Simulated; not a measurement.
Band gap (eV) of ten solids, some layered (such as SnSe2, Bi2Se3 and SnO) and some not (trigonal Te and TlS are built of chains, AsSe of molecules), at two levels: PBEsol (plane waves, PAW), and r²SCAN (plane waves, PAW).

| solid | PBEsol | r²SCAN |
|---|---|---|
| rhombohedral A7 Sb | 0.00 | 0.00 |
| 1T (CdI2-type) SnSe2 | 0.45 | ? |
| tetradymite Bi2Se3 | 0.14 | 0.49 |
| AsSe (P2₁/c, No. 14) | 0.93 | 1.25 |
| Tl4HgI6 (P4/mnc, No. 128) | 1.24 | 1.60 |
| trigonal Te | 0.12 | ? |
| tetradymite Bi2Te3 | 0.24 | 0.52 |
| litharge SnO | 0.03 | 0.19 |
| TlS (I4/mcm, No. 140) | 0.15 | 0.43 |
| SnClF (Pnma, No. 62) | 3.20 | 3.69 |

Problem. Estimate the withheld r²SCAN values from the other rows.

Solution. One way: carry over the typical difference. The differences r²SCAN − PBEsol of the other rows with open gaps, in order: 0.16, 0.28, 0.28, 0.32, 0.35, 0.36, 0.49; median 0.32. 1T (CdI2-type) SnSe2: 0.45 + (0.32) = 0.77 eV; the run gives 0.81 eV. Trigonal Te: 0.12 + (0.32) = 0.44 eV; the run gives 0.32 eV. The differences spread from 0.16 to 0.49, so such an estimate is rough.

Of 9 rows with both gaps open, r²SCAN is the larger in 9 and the smaller in 0.

Database compounds that came out metallic weren't drawn.

The program's runs of these crystals have no spin polarisation.

A gap of zero means that the bands touch or overlap. Density-functional gaps are differences of (generalised) Kohn–Sham levels.

Levels without +SOC have no spin–orbit coupling; where heavier elements are present it shifts gaps, mostly down, and can invert bands. Cells: PBEsol at the measured cell for 6 of them, at the measured cell (atoms relaxed with PBEsol) for 4 of them; r²SCAN at the measured cell for 6 of them, at the measured cell (atoms relaxed with PBEsol) for 4 of them. The program's density-functional and Hartree–Fock values are scalar-relativistic unless marked +SOC, with PAW data made under PBE.
